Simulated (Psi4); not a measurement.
# C4H7ClO (SMILES C=COCCCl) at PBE0/6-31G(d) (spherical functions)

What is the energy change on altering one bond length of C4H7ClO at PBE0/6-31G* (spherical functions)? 

The calculation is run with Psi4 1.11.

1 further run of the same task is left out (set aside as unsound or not needed). Runs told in other sessions of the task aren't counted.

## Step 1: Starting point

The species is C4H7ClO (13 atoms), meant as a singlet with charge 0. SMILES: `C=COCCCl`. Geometry: relaxed at PBE0-D4/def2-TZVP. This is one conformer, not always the lowest.

Bond lengths: C1–C2 1.328 Å, C2–O3 1.347 Å, O3–C4 1.410 Å, C4–C5 1.508 Å, C5–Cl6 1.776 Å, C1–H7 1.081 Å, C1–H8 1.081 Å, C2–H9 1.084 Å, C4–H10 1.096 Å, C4–H11 1.096 Å, C5–H12 1.089 Å, C5–H13 1.089 Å. Some angles: C1–C2–O3 127.8°, C2–O3–C4 116.6°, O3–C4–C5 106.6°, C4–C5–Cl6 109.5°, C1–C2–H9 122.1°, O3–C2–H9 110.1°, C2–C1–H7 118.6°, C2–C1–H8 123.7°, O3–C4–H10 110.5°, O3–C4–H11 110.5°.

## Step 2: A single-point energy at PBE0/6-31G(d) (spherical functions)

Input file c4h7clo.xyz:

```xyz
13
C4H7ClO
C      2.153940    -0.238330     0.567060
C      1.519120     0.786680     0.009150
O      0.213470     0.874840    -0.311790
C     -0.584410    -0.251350    -0.024760
C     -1.985660     0.087550    -0.468600
Cl    -3.061190    -1.287150    -0.140360
H      3.213270    -0.147440     0.761250
H      1.670210    -1.165790     0.841020
H      2.030720     1.705690    -0.254990
H     -0.564450    -0.472190     1.048720
H     -0.213600    -1.131510    -0.562690
H     -2.371250     0.949260     0.073940
H     -2.020180     0.289730    -1.537940
```

Input file c4h7clo.py:

```python
import psi4

psi4.set_memory('2200 MB')
psi4.set_num_threads(1)
psi4.core.set_output_file('c4h7clo.out', False)

with open('c4h7clo.xyz') as f:
    atoms = ''.join(f.readlines()[2:])
molecule = psi4.geometry('0 1\n' + atoms + 'symmetry c1\nno_reorient\nno_com')

options = {'basis': '6-31G*', 'puream': True, 'e_convergence': 1e-09, 'd_convergence': 1e-08, 'scf_type': 'pk', 'dft_radial_points': 99, 'dft_spherical_points': 590}
psi4.set_options(options)

energy_value, wavefunction = psi4.energy('pbe0', return_wfn=True)
print(f'pbe0 energy: {energy_value:.10f} Eh')
```

Launch:

```bash
$ python c4h7clo.py
```

c4h7clo.out:

```text
[...]
  Running in c1 symmetry.
[...]
  Nuclear repulsion =  277.781626051596788
[...]
  Multiplicity = 1
[...]
  Nalpha       = 28
  Nbeta        = 28
[...]
    Number of basis functions: 102
[...]
   @RKS iter   1:  -691.36203241989642   -2.83185e-01   6.25374e-03 DIIS/ADIIS
[...]
   @RKS iter  12:  -691.58036629871174   -1.81899e-12   3.70208e-09 DIIS
[...]
    Orbital Energies [Eh]
    ---------------------
    Doubly Occupied:
       1A   -101.695207     2A    -19.262795     3A    -10.294552
       4A    -10.292328     5A    -10.286484     6A    -10.212833
       7A     -9.525967     8A     -7.261285     9A     -7.251509
      10A     -7.251311    11A     -1.111344    12A     -0.896861
      13A     -0.799291    14A     -0.751270    15A     -0.663378
      16A     -0.598412    17A     -0.530640    18A     -0.526095
      19A     -0.498819    20A     -0.444484    21A     -0.437314
      22A     -0.430169    23A     -0.395264    24A     -0.360818
      25A     -0.358765    26A     -0.317606    27A     -0.314261
      28A     -0.245732
[...]
  @RKS Final Energy:  -691.58036629871174
   => Energetics <=
    Nuclear Repulsion Energy =            277.7816260515967883
    One-Electron Energy =               -1499.9882990997116394
    Two-Electron Energy =                 576.6483500099159301
    DFT Exchange-Correlation Energy =     -46.0220432605127669
    Empirical Dispersion Energy =           0.0000000000000000
    VV10 Nonlocal Energy =                  0.0000000000000000
    Total Energy =                       -691.5803662987117377
[...]
 Multipole Moments:
 ------------------------------------------------------------------------------------
     Multipole            Electronic (a.u.)      Nuclear  (a.u.)        Total (a.u.)
 ------------------------------------------------------------------------------------
 L = 1.  Multiply by 2.5417464519 to convert [e a0] to [Debye]
 Dipole X            :         79.7015277          -79.3114464            0.3900813
 Dipole Y            :         24.0069171          -23.7118677            0.2950495
 Dipole Z            :          7.5498934           -7.5854174           -0.0355240
 Magnitude           :                                                    0.4903872
[...]
```

On the terminal:

```text
pbe0 energy: -691.5803662987 Eh
```

It took 44 s on 1 thread of Intel Xeon Platinum 8259CL at 2.50GHz (Skylake/Cascade Lake), shared host; peak memory 1 GiB.

## Step 3: The distorted shape: energy and forces at PBE0/6-31G(d) (spherical functions)

Input file job.in:

```
memory 2200 mb

molecule mol {
  0 1
  C      2.164297    -0.298987     0.887879
  C      1.529477     0.726023     0.329969
  O      0.223827     0.814183     0.009029
  C     -0.574053    -0.312007     0.296059
  C     -1.975303     0.026893    -0.147781
  Cl    -3.050833    -1.347807     0.180459
  H      3.223627    -0.208097     1.082069
  H      1.680567    -1.226447     1.161839
  H      2.041077     1.645033     0.065829
  H     -0.554093    -0.532847     1.369539
  H     -0.203243    -1.192167    -0.241871
  H     -2.360893     0.888603     0.394759
  H     -2.020180     0.289730    -1.537940
  units angstrom
  symmetry c1
}

set basis 6-31G*
set puream true
set e_convergence 1e-09
set d_convergence 1e-08
set scf_type pk
set dft_radial_points 99
set dft_spherical_points 590

e, wfn = gradient("pbe0", return_wfn=True)
oeprop(wfn, "MULLIKEN_CHARGES", "QUADRUPOLE", "LOWDIN_CHARGES")
print_variables()
```

Launch:

```bash
$ psi4 -i job.in -o job.out -n 1
```

job.out:

```text
[...]
  Running in c1 symmetry.
[...]
  Nuclear repulsion =  276.375735559894338
[...]
  Multiplicity = 1
[...]
  Nalpha       = 28
  Nbeta        = 28
[...]
    Number of basis functions: 102
[...]
   @RKS iter   1:  -691.32349292915501   -3.62765e-01   6.19869e-03 DIIS/ADIIS
[...]
   @RKS iter  12:  -691.54281392691212   -2.38742e-12   5.93407e-09 DIIS
[...]
  @RKS Final Energy:  -691.54281392691212
   => Energetics <=
    Nuclear Repulsion Energy =            276.3757355598943377
    One-Electron Energy =               -1497.1662214697475974
    Two-Electron Energy =                 575.1970660392212267
    DFT Exchange-Correlation Energy =     -45.9493940562801342
    Empirical Dispersion Energy =           0.0000000000000000
    VV10 Nonlocal Energy =                  0.0000000000000000
    Total Energy =                       -691.5428139269121175
[...]
  -Total Gradient:
     Atom            X                  Y                   Z
    ------   -----------------  -----------------  -----------------
       1       -0.002925554630     0.002893369136    -0.001887376789
       2        0.000503396630    -0.002243247774     0.000871087809
       3        0.003918298545    -0.001869412902     0.001040412122
       4       -0.002710823716    -0.001896300081     0.007811869370
       5        0.005037303742    -0.010443516965     0.079004636593
       6        0.000566187260    -0.000112423350     0.001074540291
       7       -0.001999869749     0.000539510769    -0.000627707753
       8        0.000358010586     0.001967366842    -0.000690216935
       9       -0.000071555779    -0.001517498142     0.000633687020
      10        0.001096509671     0.000092483719    -0.002300990132
      11       -0.000688210908     0.001383698380     0.000121175531
      12        0.001192737008    -0.003284029291     0.005014794875
[...]
 Multipole Moments:
 ------------------------------------------------------------------------------------
     Multipole            Electronic (a.u.)      Nuclear  (a.u.)        Total (a.u.)
 ------------------------------------------------------------------------------------
 L = 1.  Multiply by 2.5417464519 to convert [e a0] to [Debye]
 Dipole X            :         -8.7669996            9.1549214            0.3879218
 Dipole Y            :         -2.4206444            2.6681060            0.2474616
 Dipole Z            :         -0.5986482            0.6443464            0.0456982
 Magnitude           :                                                    0.4623947
 L = 2.  Multiply by 1.3450342976 to convert [e a0^2] to [Debye ang]
 Quadrupole XX       :       -830.7030893          797.6204811          -33.0826082
 Quadrupole XY       :       -221.6576255          220.5350119           -1.1226135
[...]
```

Wall time 59 s (1 thread of Intel Xeon Platinum 8259CL at 2.50GHz (Skylake/Cascade Lake), shared host); peak memory 1 GiB.

## Step 4: Summary of results

At PBE0/6-31G* (spherical functions):

| quantity | value |
| --- | --- |
| first shape: total energy | -691.58037 Eh |
| first shape: dipole moment | 1.25 D |
| first shape: HOMO energy | -6.69 eV |
| first shape: LUMO energy | 1.01 eV |
| first shape: HOMO–LUMO gap | 7.70 eV |
| distorted shape: total energy | -691.54281 Eh |
| distorted shape: dipole moment | 1.18 D |
| distorted shape: HOMO energy | -6.69 eV |
| distorted shape: LUMO energy | 0.77 eV |
| distorted shape: HOMO–LUMO gap | 7.47 eV |
| distorted shape: largest force on an atom | 4.696 eV/Å |
| energy change with the C5–H13 bond stretched from 1.089 to 1.415 Å | 1.022 eV |

In words: With the C5–H13 bond stretched from 1.089 to 1.415 Å the energy rises by 1.02 eV (24 kcal/mol). The first shape isn't relaxed at this level, so the change isn't measured from a minimum.
